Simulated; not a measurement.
Stretching the C2–S3 bond in COS (SMILES O=C=S) (multiplicity 1 held, fragments rigid). Energies count from the point at 1.562 Å.
Geometry at that point (charge 0, multiplicity 1):
```csv
atom,x (Å),y (Å),z (Å)
O,0.0000,0.0000,-1.6805
C,0.0000,0.0000,-0.5250
S,0.0000,0.0000,1.0371
```

Signs of static correlation in cc-pV(D+d)Z, with CASSCF(6,5), from runs.

```csv
R (Å),T1 of restricted CCSD,⟨S²⟩ of UHF,largest double amplitude of restricted CCSD,weight of the CASSCF reference in MRCISD,CASSCF natural occupations
1.250,0.018,0.000,0.076,0.901,2.00 1.96 1.96 0.04 0.04
1.406,0.018,0.000,0.075,0.896,2.00 1.96 1.96 0.04 0.04
1.562,0.020,0.000,0.070,0.892,2.00 1.96 1.96 0.04 0.04
1.718,0.023,0.000,0.066,0.889,2.00 1.96 1.96 0.05 0.05
1.875,0.027,0.000,0.072,0.887,2.00 1.95 1.95 0.05 0.05
2.109,0.029,0.224,0.079,0.888,1.99 1.95 1.95 0.05 0.05
2.343,0.024,0.801,0.094,0.891,1.99 1.95 1.95 0.06 0.06
2.734,0.019,0.995,___,0.893,1.99 1.95 1.95 0.06 0.06
3.124,0.018,1.018,___,0.893,1.99 1.95 1.95 0.06 0.06
3.593,0.018,1.022,0.253,0.893,1.99 1.95 1.95 0.06 0.06
4.218,0.018,1.022,0.268,0.893,1.99 1.95 1.95 0.06 0.06
4.999,0.018,1.022,0.273,0.893,1.99 1.95 1.95 0.06 0.06
```

Q: What belongs in the gaps?

A: 
- 2.734, largest double amplitude of restricted CCSD: 0.164
- 3.124, largest double amplitude of restricted CCSD: 0.220

Doubts at one or more of the structures used: a restricted determinant that unrestricted orbitals would lower (R-CCSD(T)/cc-pV(D+d)Z); a spin-contaminated determinant (U-CCSD(T)/cc-pV(D+d)Z); T1 above 0.05 (U-CCSD(T)/cc-pV(D+d)Z); the program's own flag: large difference (U-CCSD(T)/cc-pV(D+d)Z).
